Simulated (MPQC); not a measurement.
# C2H3O+ (SMILES CC#[O+]) at HF/def2-TZVP

What is the energy change on altering one bond length of C2H3O+ at HF/def2-TZVP? 

Program for the calculation: MPQC 2.3.1.

3 further runs of the same task are left out: 3 that didn't finish.

## (1) The system as given

C2H3O+ has 6 atoms, charge +1, and is taken as a singlet. As SMILES, `CC#[O+]`. The coordinates come from a PBE0-D4/def2-TZVP relaxation.

Bond lengths: C1–C2 1.418 Å, C2–O3 1.111 Å, C1–H4 1.098 Å, C1–H5 1.098 Å, C1–H6 1.098 Å. Angles: C1–C2–O3 180.0°, C2–C1–H4 108.3°, C2–C1–H5 108.3°, C2–C1–H6 108.3°, H4–C1–H5 110.6°, H4–C1–H6 110.6°, H5–C1–H6 110.6°.

## (2) A single-point energy at HF/def2-TZVP

File job.in:

```
% emacs should use -*- KeyVal -*- mode
molecule<Molecule>: (
    symmetry = c1
    unit = bohr
    { atoms geometry } = {
        C  [ -0.60773592 0.58279154 -0.36396125 ]
        C  [ 1.16728383 -1.11985170 0.69919867 ]
        O  [ 2.55850020 -2.45286451 1.53200097 ]
        H  [ -0.13927282 0.84489655 -2.36820478 ]
        H  [ -2.50218636 -0.23810549 -0.15779213 ]
        H  [ -0.47639996 2.38332259 0.65856955 ]
    }
)
basis<GaussianBasisSet>: (
    name = "def2-TZVP"
    molecule = $:molecule
    basisdir = "."
    puream = yes
)
mpqc: (
    checkpoint = no
    savestate = no
    restart = no
    do_energy = yes
    do_gradient = no
    optimize = no
    mole<CLHF>: (
        molecule = $:molecule
        basis = $:basis
        total_charge = 1
        memory = 1000000000
        print_evals = yes
        print_npa = yes
        maxiter = 120
        value_accuracy = 1e-08
        guess_wavefunction<CLHF>: (
            molecule = $:molecule
            total_charge = 1
            memory = 1000000000
            value_accuracy = 1e-3
            basis<GaussianBasisSet>: (
                name = "STO-3G"
                molecule = $:molecule
            )
        )
    )
)
```

The basis set def2-TZVP is read from a file made from the Basis Set Exchange's data (not shown).

The run is started by

```
$ mpqc job.in > job.out
```

The log of the run:

```text
MPQC: Massively Parallel Quantum Chemistry
[...]
      CLSCF::init: total charge = 1
[...]
      nbasis = 18
[...]
      iter     1 energy = -149.8016047188 delta = 3.99257e-01
[...]
  LUMO is    12   A =  -0.135673
  total scf energy = -152.1227957744
Value of the MolecularEnergy: -152.1227957744
[...]
      symmetry = c1
[...]
```

Wall time 35 s (1 thread of Arm Neoverse V1, shared host); peak memory 0.49 GiB.

## (3) The distorted shape

File mol.in:

```
% C2H3O
molecule<Molecule>: (
    symmetry = c1
    unit = angstrom
    { atoms geometry } = {
        C  [ -0.332024     0.165496    -0.273756 ]
        C  [ 0.607276    -0.735504     0.288844 ]
        O  [ 1.343476    -1.440904     0.729544 ]
        H  [ -0.084124     0.304196    -1.334356 ]
        H  [ -1.334524    -0.268904    -0.164656 ]
        H  [ -0.252100     1.261200     0.348500 ]
    }
)
basis<GaussianBasisSet>: (
    name = "def2-TZVP"
    molecule = $:molecule
    basisdir = "."
    puream = yes
)
mpqc: (
    checkpoint = no
    savestate = no
    restart = no
    do_energy = yes
    do_gradient = no
    optimize = no
    mole<CLHF>: (
        molecule = $:molecule
        basis = $:basis
        total_charge = 1
        memory = 1000000000
        print_evals = yes
        print_npa = yes
        maxiter = 120
        value_accuracy = 1e-08
        guess_wavefunction<CLHF>: (
            molecule = $:molecule
            total_charge = 1
            memory = 1000000000
            value_accuracy = 1e-3
            basis<GaussianBasisSet>: (
                name = "STO-3G"
                molecule = $:molecule
            )
        )
    )
)
```

The basis set def2-TZVP is read from a file made from the Basis Set Exchange's data (not shown).

The run is started by

```
$ mpqc -o mol.out mol.in
```

The log of the run:

```text
MPQC: Massively Parallel Quantum Chemistry
[...]
      CLSCF::init: total charge = 1
[...]
      nbasis = 18
[...]
      iter     1 energy = -149.7653869872 delta = 4.00587e-01
[...]
  LUMO is    12   A =  -0.142458
  total scf energy = -152.1079046695
Value of the MolecularEnergy: -152.1079046695
[...]
      symmetry = c1
[...]
```

Run time: 34 s. Hardware: 1 thread of Arm Neoverse V1, shared host; peak memory 0.49 GiB.

## (4) What came out

At HF/def2-TZVP:

```
                                                         quantity          value
                                        first shape: total energy  -152.12280 Eh
                                         first shape: HOMO energy      -22.98 eV
                                         first shape: LUMO energy       -3.69 eV
                                       first shape: HOMO–LUMO gap       19.29 eV
                                    distorted shape: total energy  -152.10790 Eh
                                     distorted shape: HOMO energy      -22.05 eV
                                     distorted shape: LUMO energy       -3.88 eV
                                   distorted shape: HOMO–LUMO gap       18.18 eV
energy change with the C1–H6 bond stretched from 1.098 to 1.263 Å       0.405 eV
```

What this shows: With the C1–H6 bond stretched from 1.098 to 1.263 Å the energy rises by 0.41 eV (39.1 kJ/mol). The first shape isn't relaxed at this level, so the change isn't measured from a minimum.
